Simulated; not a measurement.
A run for the program: R-wB97M-V/def2-TZVPPD on C2H4 (SMILES C=C) with ghost functions, monomers drawn apart or pushed together. Files ending in .json are basis or fitting sets from the Basis Set Exchange.

Input:
```yaml
crystal:
  periodic: [false, false, false]
  atoms:
    - {symbol: C, position_ang: [-0.36929775, -0.64271617, 4.79230936]}
    - {symbol: C, position_ang: [0.25902865, 0.52467312, 4.84251304]}
    - {symbol: H, position_ang: [-1.44878787, -0.71155762, 4.85412457]}
    - {symbol: H, position_ang: [0.17048583, -1.57652455, 4.69125493]}
    - {symbol: H, position_ang: [1.33864651, 0.59388137, 4.78469255]}
    - {symbol: H, position_ang: [-0.28109309, 1.45798635, 4.94729784]}
basis:
  gaussian:
    orbitals: def2-TZVPPD.json
    ghost_atoms:
      - {symbol: O, position_ang: [0.13675347, 0.07344211, -0.50661807]}
      - {symbol: H, position_ang: [-0.67679926, 0.52212721, -0.75763626]}
      - {symbol: H, position_ang: [0.11647602, 0.04017528, 0.45891257]}
hamiltonian:
  xc: {name: wB97M-V}
scf: {lower_state_search: off}
```

The head of its log:

```
WARN dft: RAYON_NUM_THREADS=1 ignored (pool sized by the plan → 1); use --threads N
Functional definition: wB97M-V
these checks for a lower state are left out or cut short: stability, starts, cluster_reference, orbital_swaps, neighbouring_geometries, increment
integrals: 0.10 GiB planned
870 factors; their error is unknown
integrals: 0.13 GiB planned
301 factors; integrals over basis functions are off by at most 3.6e-5 eV
mean field: 1.02 GiB planned
mean field evaluation 1: about -2135.3642 eV, gradient 3.4e1 eV
mean field evaluation 2: about -2136.7666 eV, gradient 2.3e1 eV
```

**Question.** Give the final energy of this run.

**Answer.** -78.5683 hartree.
